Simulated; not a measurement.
Species: C4H6, SMILES `C=C=CC` (charge 0, multiplicity 1), formula C4H6.

How many basis functions does frozen-core CCSD(T)/def2-TZVPP // PBE0-D3(BJ)/def2-TZVP use, how many core orbitals are frozen, and how many electrons are correlated?

208 basis functions and 4 frozen orbitals, which leaves 22 correlated electrons. Core time is of the order of minutes.
